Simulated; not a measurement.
Job for the program: R-wB97X-V/def2-TZVPPD on CH4S (SMILES CS). Files ending in .json are basis or fitting sets from the Basis Set Exchange.

Input:
```yaml
crystal:
  periodic: [false, false, false]
  atoms:
    - {symbol: C, position_ang: [1.05853037, -0.29819707, 3.99155295]}
    - {symbol: S, position_ang: [-0.75247215, -0.22581852, 3.80855658]}
    - {symbol: H, position_ang: [1.52854945, -0.69742284, 3.09514178]}
    - {symbol: H, position_ang: [1.38948432, 0.72918263, 4.13301644]}
    - {symbol: H, position_ang: [1.34382132, -0.88383347, 4.86276300]}
    - {symbol: H, position_ang: [-0.95362361, -1.54036880, 3.62257219]}
basis:
  gaussian:
    orbitals: def2-TZVPPD.json
hamiltonian:
  xc: {name: wB97X-V}
scf: {lower_state_search: off}
```

The log:

```
Functional definition: wB97X-V
[...]
these checks for a lower state are left out or cut short: stability, starts, cluster_reference, orbital_swaps, neighbouring_geometries, increment
integrals: 0.07 GiB planned
749 factors; their error is unknown
integrals: 0.11 GiB planned
211 factors; integrals over basis functions are off by at most 3.1e-5 eV
mean field: 0.69 GiB planned
mean field evaluation 1: about -11935.0733 eV, gradient 2.4e1 eV
mean field evaluation 2: about -11935.8059 eV, gradient 1.7e1 eV
mean field evaluation 4: about -11936.4391 eV, gradient 5.7e-1 eV
mean field evaluation 8: about -11936.4472 eV, gradient 3.8e-1 eV
mean field evaluation 16: about -11936.4474 eV, gradient 1.8e-5 eV
mean field -11936.44737471 eV, -438.6563502061 hartree, gradient 6.0e-6 eV, S^2 0.000000; 0 other end points of the search recorded, 0 dependent functions left out
reference -11936.44737237 eV, -438.6563501199 hartree; 13, 13 occupied and 143, 143 virtual orbitals, 749 factors
Total energy: -11936.44737237 eV, -438.6563501199 hartree
Checks for a lower state left out: stability, starts, cluster_reference, orbital_swaps, neighbouring_geometries, increment
```

The calculation finished and met its thresholds.

Cost: very roughly 4 core-seconds.
